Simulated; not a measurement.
The gradient vanishes at this geometry of [methane]+.

```xyz
5

C      0.0000     0.0000     0.0000
H     -0.6710    -0.5838    -0.6940
H      0.3204     1.0542     0.2422
H     -0.6217    -0.1545     0.9286
H      0.9723    -0.3160    -0.4768
```
Charge +1, spin multiplicity 2.

Q: Is this stationary point a minimum or a saddle point for PBE/def2-TZVP, unrestricted as run? Give the evidence from the Hessian.

A: Minimum. Vibrational wavenumbers (cm⁻¹): 441, 441, 1014, 1245, 1407, 2637, 2749, 2840, 2840. At this point <S²> = 0.75.
